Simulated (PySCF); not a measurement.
**singlet [C3H3]+: levels of theory compared**

We compute a comparison of 5 runs (B2PLYP/def2-SVPD, PBE0/def2-SVPD, TPSS/def2-SVPD, revPBE/def2-SVPD, SCS-MP2/def2-SVPD) of singlet [C3H3]+. Input form: a Python script.

The results are computed with PySCF 2.14.0.

1 further run of the same task is left out (set aside as unsound or not needed).

## 1. Starting point

[C3H3]+ has 6 atoms, charge +1, and is taken as a singlet. SMILES of the parent species: `[CH]=C=C`. Geometry: relaxed at GFN2-xTB. That shape belongs to the parent species and isn't relaxed for this state.

Bond lengths: C1–C2 1.219 Å, C2–C3 1.352 Å, C1–H4 1.049 Å, C3–H5 1.075 Å, C3–H6 1.075 Å. Angles: C1–C2–C3 180.0°, C2–C1–H4 179.8°, C2–C3–H5 120.7°, C2–C3–H6 120.7°, H5–C3–H6 118.7°.

## 2. A single-point energy at B2PLYP/def2-SVPD (run 1)

calc.py

```python
from pyscf import gto, dft, mp

system = gto.M(
    atom='''
C     -2.442773    -0.697970    -1.243213
C     -0.453459    -0.128842    -0.230112
C      1.752721     0.503952     0.892121
H     -4.151804    -1.194023    -2.114698
H      3.498582     0.438190    -0.143978
H      1.796733     1.078675     2.839880
''',
    verbose=4,
    charge=1,
    unit='bohr',
    max_memory=1860,
    basis='def2-svpd',
)

ks = dft.RKS(system, xc='0.53*HF + 0.47*B88, 0.73*LYP')
ks.conv_tol = 1e-10
ks.grids.level = 5
ks.kernel()
if not ks.converged:
    ks = ks.newton().run(ks.mo_coeff, ks.mo_occ)

pt = mp.MP2(ks, frozen=3).run()
e_final = ks.e_tot + 0.27 * pt.e_corr
print('PT2 part  %.8f' % (0.27 * pt.e_corr))
print('Final energy', e_final)
```

On the command line:

```
$ OMP_NUM_THREADS=1 python calc.py
```

Log:

```text
PySCF version 2.14.0

[... 78 lines left out ...]
converged SCF energy = -115.350781504543
[... 1 line left out ...]
******** <class 'pyscf.mp.mp2.RMP2'> ********
nocc = 7, nmo = 81
frozen orbitals 3
E(RMP2) = -115.815851229167  E_corr = -0.465069724624578
E(SCS-RMP2) = -115.813620250578  E_corr = -0.462838746035534
E_corr(same-spin) = -0.109897988669954
E_corr(oppo-spin) = -0.355171735954624
PT2 part  -0.12556883
Final energy -115.47635033019138
```

Run time: 12 s. Hardware: 1 thread of Arm Neoverse V1, shared host; peak memory 0.4 GiB.

## 3. A single-point energy at PBE0/def2-SVPD (run 2)

run.py

```python
from pyscf import gto, dft

mol = gto.M(
    atom=[
    ('C', (-1.292660, -0.369350, -0.657880)),
    ('C', (-0.239960, -0.068180, -0.121770)),
    ('C', (0.927500, 0.266680, 0.472090)),
    ('H', (-2.197040, -0.631850, -1.119050)),
    ('H', (1.851370, 0.231880, -0.076190)),
    ('H', (0.950790, 0.570810, 1.502800)),
],
    verbose=4,
    basis='def2-svpd',
    charge=1,
    spin=0,
    max_memory=1860,
)

mf = dft.RKS(mol, xc='pbe0')
mf.conv_tol = 1e-10
mf.grids.level = 5
mf.kernel()
if not mf.converged:
    mf = mf.newton().run(mf.mo_coeff, mf.mo_occ)

etot = mf.e_tot
print(f'total energy: {etot:.8f} hartree')
```

On the command line:

```
$ OMP_NUM_THREADS=1 python run.py
```

Log:

```text
PySCF version 2.14.0

[... 73 lines left out ...]
converged SCF energy = -115.448548740579
total energy: -115.44854874 hartree
```

Wall time 11 s (1 thread of Arm Neoverse V1, shared host); peak memory 0.4 GiB.

Runs 3 to 4 aren't shown in full; the table further down has their settings and results.

## 4. A single-point energy at SCS-MP2/def2-SVPD (run 5)

calc.py

```python
from pyscf import gto, scf, mp

mol = gto.M(
    atom='''
C       -1.292660      -0.369350      -0.657880
C       -0.239960      -0.068180      -0.121770
C        0.927500       0.266680       0.472090
H       -2.197040      -0.631850      -1.119050
H        1.851370       0.231880      -0.076190
H        0.950790       0.570810       1.502800
''',
    charge=1,
    max_memory=1860,
    verbose=3,
    basis='def2-svpd',
)

hf = scf.RHF(mol)
hf.conv_tol = 1e-10
hf.kernel()
if not hf.converged:
    hf = hf.newton().run(hf.mo_coeff, hf.mo_occ)

pt = mp.MP2(hf, frozen=3).run()
e_tot = hf.e_tot + 1.2 * pt.e_corr_os + pt.e_corr_ss / 3
print(f'total energy: {e_tot:.8f} hartree')
```

On the command line:

```
$ OMP_NUM_THREADS=1 python calc.py
```

Log:

```text
converged SCF energy = -114.862602366623
E(RMP2) = -115.227660195209  E_corr = -0.365057828586095
E(SCS-RMP2) = -115.226765399593  E_corr = -0.364163032970293
total energy: -115.22676540 hartree
```

Run time: 2 s. Hardware: 1 thread of Arm Neoverse V1, shared host; peak memory 0.18 GiB.

## 5. The series

```
run              level  frozen core orbitals  integration grid  energy (Eh)  HOMO energy (eV)  LUMO energy (eV)  HOMO–LUMO gap (eV)  wall time
  1   B2PLYP/def2-SVPD                     3                 5  -115.476350            -16.58             -9.56                7.02       12 s
  2     PBE0/def2-SVPD                     –                 5  -115.448549            -15.55            -11.18                4.37       11 s
  3     TPSS/def2-SVPD                     –                 5  -115.628386            -14.31            -12.00                2.31       25 s
  4   revPBE/def2-SVPD                     –                 5  -115.574146            -14.24            -12.14                2.10       11 s
  5  SCS-MP2/def2-SVPD                     3                 –  -115.226765            -18.33             -6.90               11.42        2 s
```

## 6. What came out

```
                                          quantity          value
                               run 5: total energy  -115.22677 Eh
        run 5: HOMO energy (Hartree–Fock orbitals)      -18.33 eV
        run 5: LUMO energy (Hartree–Fock orbitals)       -6.90 eV
      run 5: HOMO–LUMO gap (Hartree–Fock orbitals)       11.42 eV
run 5: correlation energy (3 core orbitals frozen)     -364.2 mEh
```

In words: Over runs 1, 2, 3, 4 the HOMO–LUMO gap runs from 2.10 eV (revPBE/def2-SVPD) to 7.02 eV (B2PLYP/def2-SVPD). A double hybrid's value is that of its SCF part. Totals of different functionals can't be ranked against each other. All runs together took 60 s, the longest 25 s.
